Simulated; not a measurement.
Conformers of C$_{4}$H$_{7}$FO (`FC1CCOC1`), each relaxed with PBE0-D4/def2-TZVP. CBS adds the triple-zeta coupled-cluster correction to the MP2 limit.

Not all of them had a frequency check.

Conformer A:

```xyz
13

F    -0.939   -1.648    0.597
C    -0.025   -0.625    0.832
C    -0.668    0.705    0.497
C    -0.427    0.780   -1.001
O     0.872    0.246   -1.180
C     1.116   -0.719   -0.171
H     0.297   -0.723    1.870
H    -0.132    1.509    1.008
H    -1.717    0.732    0.791
H    -1.172    0.182   -1.544
H    -0.433    1.795   -1.400
H     1.146   -1.730   -0.593
H     2.082   -0.502    0.294
```

Conformer B:

```xyz
13

F    -1.648   -1.016    0.929
C    -1.076   -0.083    0.074
C    -0.005   -0.753   -0.786
C     1.309   -0.163   -0.259
O     1.005    0.395    1.003
C    -0.288    0.936    0.875
H    -1.893    0.360   -0.499
H    -0.150   -0.559   -1.849
H    -0.065   -1.830   -0.626
H     2.098   -0.903   -0.119
H     1.682    0.620   -0.936
H    -0.261    1.892    0.326
H    -0.708    1.103    1.867
```

Which is lowest in electronic energy at CCSD(T)/CBS (frozen core, def2 sets), and by how much? (An estimate is asked.)

The calculation gave: A; B lies 2.1 kJ/mol higher.

Give the energies relative to A (kJ/mol) with r2SCAN-D4/def2-TZVPP, ωB97M-V/def2-TZVPP, r2SCAN/def2-TZVPP, CCSD/def2-TZVPP, HF/def2-QZVPP, MP2/def2-QZVPP, MP2/CBS(def2). (An estimate is asked.)

Computed: 
| level | B |
| --- | --- |
| r2SCAN-D4/def2-TZVPP | 2.6 |
| ωB97M-V/def2-TZVPP | 2.5 |
| r2SCAN/def2-TZVPP | 2.6 |
| CCSD/def2-TZVPP | 3.0 |
| HF/def2-QZVPP | 3.3 |
| MP2/def2-QZVPP | 2.7 |
| MP2/CBS(def2) | 2.3 |

Wall-clock times of runs on species here (13 atoms): PBE0-D4/def2-TZVPP single point (2 runs), 2.7 to 5 s each; r2SCAN-D4/def2-TZVPP single point (2 runs), 3.1 to 8.5 s each; B97M-V/def2-TZVPP single point, 14 s; MP2/def2-QZVPP single point (2 runs), 21 to 47 s each; PBE0-D4/def2-TZVP vibrational analysis, 4.8 min; CCSD(T)/def2-TZVPP single point (2 runs), 2.8 to 7.5 min each. They ran on 4 threads of AMD EPYC 7R43 or Intel Xeon 6975P-C. The hosts were shared, so the times are rough. The program was a development build.
